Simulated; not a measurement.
Species: AlH, net charge 0, singlet state. 
Coordinates optimised at B3LYP-D3(BJ)/def2-TZVP:
```
Al
H 1 1.6619
```

Basis-set convergence of Hartree-Fock and MP2 correlation energies (hartree) with the program. Correlated levels leave the core frozen unless marked. No spin-orbit coupling. No relativistic terms.

The Hartree-Fock reference is unstable (checked in the largest basis), which strains HF and MP2. 

```
basis        functions       E(HF)  E(corr, MP2)
-----------  ---------  ----------  ------------
cc-pV(D+d)Z         28  -242.45555      -0.05209
cc-pV(T+d)Z         53  -242.46237      -0.06206
cc-pV(Q+d)Z         94  -242.46405      -0.06589
cc-pV(5+d)Z        155  -242.46447      -0.06761
```

Extrapolating the two largest sets (X = 4 and 5) as X^-3: E(corr) = (125·(-0.06761) - 64·(-0.06589))/61 = -0.0694 Eh, an estimate of the basis-set limit. The largest set recovers 97.4 % of it, the smallest 75.0 %.
